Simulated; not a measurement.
Two isomers of C3H3NO: A = `C=C1N=C1O`, B = `CC(=O)C#N`.

Calculated with an electronic-structure code (gas phase, PBE0-D4/def2-TZVP geometries, no zero-point term in ΔE). CCSD(T)/CBS is the MP2 limit (def2-TZVPP, def2-QZVPP) plus CCSD(T) − MP2 in def2-TZVPP, frozen cores. This one scheme is used for every species. DFT in def2-TZVPP. B3LYP here is the variant with VWN-RPA as its local correlation; programs differ in this. One conformer a species, not always the lowest.

**Question.** Which is lower in electronic energy at CCSD(T)/CBS, and by how much? (Best estimate.)

**Answer.** Computed: B, by 47.9 kcal/mol.

**Question.** Give E(B) − E(A) in kcal/mol with CCSD/def2-TZVPP, CCSD(T)/def2-SVP, B3LYP, HF/def2-TZVPP, B2PLYP, ωB97M-V, B3LYP-D4. (Best estimate.)

**Answer.** The program gave: CCSD/def2-TZVPP -50.4, CCSD(T)/def2-SVP -53.1, B3LYP -46.2, HF/def2-TZVPP -53.1, B2PLYP -48.9, ωB97M-V -45.3, B3LYP-D4 -46.0. None reverses the order clearly.

**Question.** Does the order hold for the free energy at 298.15 K (harmonic terms from PBE0-D4)? (An estimate is asked.)

**Answer.** The calculation gave: Yes: G(B) − G(A) = -49.2 kcal/mol, for one conformer each.

Largest T1 diagnostic: 0.015.

From r2SCAN to r2SCAN0 (25 % exact exchange), in def2-TZVPP and without D4, E(B) − E(A) moves by +1.0 kcal/mol. At CCSD(T), def2-SVP lies −5.2 kcal/mol from the extrapolated value and def2-TZVPP −1.8 kcal/mol.

Wall times of runs on species here (8 atoms): PBE0-D4/def2-TZVPP single point (2 runs), 2.1 to 4.9 s each on 2 threads; PBE0-D4/def2-TZVP vibrational analysis (2 runs), 73 s to 2.9 min each on 2 threads, plus one NVIDIA H100 GPU for one of the runs. They ran on AMD EPYC 7R13 or Arm Neoverse N1. The hosts and some GPUs were shared, so the times are rough. The program was a development build.
